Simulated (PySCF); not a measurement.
## Which proton of 2-methoxyethanol is most acidic?

System: 2-methoxyethanol, `COCCO` (C3H8O2). Optimised structure (Å), atoms numbered from 1:
```
C     1.8266    0.3014    0.6496
O     0.4361    0.1751    0.6730
C    -0.1074   -0.4274   -0.4713
C    -1.6120   -0.3460   -0.3568
O    -2.0572    0.9794   -0.2705
H     2.3246   -0.6842    0.5737
H     2.1368    0.7797    1.5884
H     2.1644    0.9275   -0.1984
H     0.2312    0.1075   -1.3816
H     0.2151   -1.4853   -0.5552
H    -2.0735   -0.7941   -1.2502
H    -1.9389   -0.9377    0.5209
H    -1.5500    1.3997    0.4346
```

Level of theory: ωB97X-D3(BJ)/ma-def2-TZVP single points in PySCF, grid level 2; every species was optimised with PBE0-D3(BJ)/ma-def2-SVP. Zero-point and thermal terms (298.15 K, 1 bar) come from unscaled PBE0-D3(BJ)/ma-def2-SVP harmonic frequencies, with soft modes damped to free rotors in the entropy.

```jsonl
{"site": "O5 (hydroxyl oxygen)", "product": "COCC[O-]", "ΔH(acid) / kJ/mol": "1585", "ΔG(acid) / kJ/mol": "1553", "gas share": "> 99.9 %", "above best in ethanol / kJ/mol": "0.0"}
{"site": "C3 (methylene carbon)", "product": "CO[CH-]CO", "ΔH(acid) / kJ/mol": "1682", "ΔG(acid) / kJ/mol": "1649", "gas share": "< 0.1 %", "above best in ethanol / kJ/mol": "140.2"}
{"site": "C1 (methyl carbon)", "product": "[CH2-]OCCO", "ΔH(acid) / kJ/mol": "1709", "ΔG(acid) / kJ/mol": "1676", "gas share": "< 0.1 %", "above best in ethanol / kJ/mol": "153.5"}
```

ΔH and ΔG refer to AH → A⁻ + H⁺ in the gas phase. Shares are Boltzmann weights among the listed products; an error of 10 kJ/mol changes a ratio about 56-fold. Sites whose products fell apart, merged with another or lost in a GFN2-xTB screen aren't listed. Values in solvent are IEF-PCM free energies relative to the most favourable product.

Of the listed sites O5 (hydroxyl oxygen) is favoured in the gas phase, 96 kJ/mol ahead of C3 in free energy.

In ethanol the product from O5 is solvated 263 kJ/mol more strongly than the parent (electrostatics only).

Vertical detachment energies of the anions: `CO[CH-]CO` 1.10 eV, `[CH2-]OCCO` 1.08 eV.

Measured values (NIST Chemistry WebBook, evaluated or the median of agreeing entries): deprotonation enthalpy (ΔH) 1564 kJ/mol (computed 1585, difference 21); gas-phase acidity (ΔG) 1535 kJ/mol (computed 1553, difference 18). These are compared with the most favourable site that keeps the skeleton.

Note: C4 is not listed: the run failed or kept an imaginary mode, or the ion rearranged or equalled another.

Hardware: 1 thread of Intel Xeon Platinum 8488C, shared with other jobs. Command: `OMP_NUM_THREADS=1 python redox_run.py task.json out`. Structures, frequencies and single points: 27 min.
